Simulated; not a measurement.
in.yaml

```yaml
crystal:
  periodic: [false, false, false]
  atoms:
    - {symbol: Mg, position_ang: [0.000000, 0.000000, 0.000000]}
    - {symbol: Mg, position_ang: [0.000000, 0.000000, 8.329000]}
basis:
  gaussian: {orbitals: STO-3G}
total_charge: 1
magnetization: {spin_polarized: false, initial_magnetization: 1}
correlation: {active_space: {ras: {orbitals: [9, 1, 6], electrons: 20, max_holes: 2, max_particles: 2}, fixed_orbitals: true}}
output: {forces: true}
```

```sh
$ dft run in.yaml --threads 1 --pin off --events-out ev --progress --plain --max-ram 2393MiB
```

Task: One thing in this input was set wrong on purpose, beside settings that are merely unusual. What is the gravest fault, and what does the program do?

Result: Electron count of the space is wrong. How the run ends: stopped by an error.
```
164 factors; integrals over basis functions are off by at most 5.9e-5 eV
mean field evaluation 1: about -10720.5306 eV, gradient 6.4e-1 eV
mean field evaluation 2: about -10720.5314 eV, gradient 6.1e-1 eV
mean field evaluation 4: about -10720.5325 eV, gradient 1.9e-5 eV
mean field evaluation 8: about -10720.5325 eV, gradient 5.1e-7 eV
mean field evaluation 16: about -10720.5735 eV, gradient 2.1e0 eV
mean field evaluation 32: about -10720.5325 eV, gradient 5.6e-7 eV
mean field evaluation 64: about -10720.5785 eV, gradient 4.1e-1 eV
mean field -10720.58094611 eV, -393.9740830988 hartree, gradient 2.5e-6 eV, S^2 0.750000; 8 other end points of the search recorded, 0 dependent functions left out
reference -10720.58094611 eV, -393.9740830988 hartree; 12, 11 occupied and 6, 7 virtual orbitals, 164 factors
Error: 20 electrons in 16 orbitals form no window around the highest filled level of the reference
```

The run behind this (2 atoms in its input) lasted 0.12 s of wall time on one thread of Arm Neoverse V2. The host was shared with other jobs. The program was a development build.
